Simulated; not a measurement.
## Telling isomers of H4PSi apart by their spectra

These gas-phase data were calculated for one isomer of H4PSi at B3LYP-D4/def2-TZVP (harmonic, unscaled wavenumbers; equilibrium rotational constants with average atomic masses):

| Quantity | Value |
| --- | --- |
| rotational constants | 64.44, 5.743, 5.616 GHz |
| all wavenumbers above 1500 cm⁻¹ | 2355, 2233, 2212, 2206 |
| dipole moment | 0.61 D (PBE0/def2-TZVPD) |

Candidates:

(1) `[SiH2]P`, a doublet
(2) `[SiH3][PH]`, a doublet

Question: Which structure fits?

Answer: Candidate (2). 1 mode lies between 2250 and 2520 cm⁻¹, one for each P–H bond, while (1) has 2.

The same quantities for all candidates:

```
     rotational constants (GHz)  wavenumbers above 1500 cm⁻¹  dipole (D)  E above the lowest, B3LYP-D4/def2-TZVP (kcal/mol)
(1)          65.22, 5.84, 5.675       2399, 2387, 2193, 2166        0.62                                                6.4
(2)         64.44, 5.743, 5.616       2355, 2233, 2212, 2206        0.61                                                0.0
```

Each candidate is one conformer. Open shells are spin-unrestricted. Programs: an electronic-structure code.

Run times: 6 timed runs behind this (inputs of 6 atoms) took 1.4 to 23 s of wall time each (median 7.1 s), on 2 threads of Intel Xeon 6975P-C (Granite Rapids). Launch command: `dft run input.yaml --threads 2 --pin off --max-ram 4350MiB --events-out events.jsonl --progress --plain --runs-dir runs`. The hosts were shared with other jobs. The program was a development build.
